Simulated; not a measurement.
Job for the program: U-CCSD(T)/6-31G on NaF, a point of a bond scan (R = 1.927 Å).

Input:
```yaml
crystal:
  periodic: [false, false, false]
  atoms:
    - {symbol: Na, position_ang: [-0.00000000, -0.00000000, -0.86715616]}
    - {symbol: F, position_ang: [0.00000000, 0.00000000, 1.05985753]}
basis:
  gaussian:
    orbitals: 6-31G
correlation: {method: ccsd_t, electrons: outside_noble_gas}
scf: {omitted_lower_state_checks: [cluster_reference]}
magnetization: {spin_polarized: true, initial_magnetization: 0}
```

Question: Give the final energy of this run.

Answer: -261.4219 hartree (reference determinant -261.2879, T1 diagnostic 0.026).
